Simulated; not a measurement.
**Reading a saddle point**

A first-order saddle point of Si2H8S, closed shell, PBE0-D4/def2-TZVP, with one imaginary mode of 1291i cm⁻¹:

```csv
atom,x (Å),y (Å),z (Å)
Si1,-0.5789,0.1950,-0.4784
H2,-0.3180,-1.3632,0.1621
H3,-0.2463,1.3182,-1.4167
H4,-2.0500,0.0122,-0.4951
Si5,0.3337,0.9048,1.5673
H6,-0.1724,-1.6858,-0.8461
S7,0.0173,-1.3363,-2.3854
H8,1.7882,0.5758,1.5559
H9,-0.2972,0.1635,2.6931
H10,0.1958,2.3715,1.7920
H11,1.3280,-1.1559,-2.1485
```

Basis: def2-TZVPP and def2-QZVPP; cores frozen in the correlated methods. Extrapolation: Hartree–Fock as exp(−7.88 √X), correlation as X^−2.97.

Question: Which contacts change along the imaginary mode, and what lies on either side? (Judge from chemistry; the calculation decides.)

Answer: Computed: The step is Si₂H₆ ([SiH3][SiH3]) + H₂S → Si₂H₆S ([SiH3][SiH2][SH]) + H₂, with the molecules in contact on both sides. Shortening one way: Si1–S7, H2–H6; lengthening the same way: Si1–H2, H6–S7.
```csv
pair,one side (Å),saddle (Å),other side (Å)
Si1–S7,3.86,2.52,2.15
H2–H6,3.16,1.07,0.75
Si1–H2,1.49,1.70,4.58
H6–S7,1.34,1.59,3.18
```

Question: Which side is lower, and how far does the saddle lie above each? (Judge from chemistry; the value comes from the calculation.)

Answer: The calculation gives: The side with Si1–S7, H2–H6 short is lower by 7.83 kcal/mol; the saddle lies 59.92 kcal/mol above it and 52.09 kcal/mol above the other (CCSD(T) at an estimated basis limit (MP2 extrapolated from triple and quadruple zeta, plus CCSD(T) − MP2 in triple zeta); electronic energies).

T1 diagnostic: at most 0.015.

Labels in which every atom is bracketed show which atoms are joined, not bond orders.

For scale, one of the runs: CCSD(T)/def2-TZVPP, 238 basis functions, launched by `dft run in.yaml --threads 4 --pin off --events-out ev --progress --plain --max-ram 9574MiB`. Time: 62 s of wall clock on 4 CPU threads of an Arm Neoverse V1; the host was shared. Peak host memory: 3.9 GiB.
